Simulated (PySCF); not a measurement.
A species of formula C3H6O3 has this rotational fingerprint, computed with PySCF, PBE0-D3(BJ)/def2-SVP geometry optimisation, gas phase:

* Rotational constants: A = 10549, B = 2386, C = 1996 MHz
* Dipole components: |μa| = 0.01 D, |μb| = 0.32 D, |μc| = 0.00 D
* Inertial defect: -6.42 u·Å²
* κ: -0.91

Question: Which structure is it? (One computed conformer of each.)
A. `[CH3:1][O:2][C:3](=[O:4])[O:5][CH3:6]` with C1–O2–C3–O4 0°, O2–C3–O5–C6 180° (dimethyl carbonate)
B. `[CH3:1][O:2][CH2:3][C:4](=[O:5])[OH:6]` with C1–O2–C3–C4 -75°, O2–C3–C4–O5 4°, C3–C4–O6–H 180°
C. `[CH2:1]1[O:2][CH2:3][O:4][CH2:5][O:6]1` with O6–C1–O2–C3 -57°, C1–O2–C3–O4 57°, O2–C3–O4–C5 -57°, C3–O4–C5–O6 57°

Answer: A. It is COC(=O)OC, a near-prolate asymmetric top. The candidates at the same level (rigid rotor, commonest isotopes):

| SMILES | A (MHz) | B (MHz) | C (MHz) | μa (D) | μb (D) | μc (D) | Δ (u·Å²) | point group | rotor |
| --- | --- | --- | --- | --- | --- | --- | --- | --- | --- |
| COC(=O)OC | 10549 | 2386 | 1996 | 0.01 | 0.32 | 0.00 | -6.42 | – | near-prolate asymmetric top |
| C1OCOCO1 | 5362 | 5360 | 2978 | 0.00 | 0.00 | 1.91 | -18.85 | C3v | oblate symmetric top |
| COCC(=O)O | 7828 | 2397 | 2027 | 0.91 | 1.01 | 1.46 | -26.07 | C1 | asymmetric top |

`COCC(=O)O` has A 26 % too low; `C1OCOCO1` has B 125 % too high. No structure here is proved a minimum.

Run times: 3 timed runs behind this (PBE0-D3(BJ)/def2-SVP geometry optimisation; inputs of 12 atoms) needed 17 to 42 s of wall time each, on one thread of Intel Xeon Platinum 8488C (where recorded). Some hosts were shared, so the times are rough.
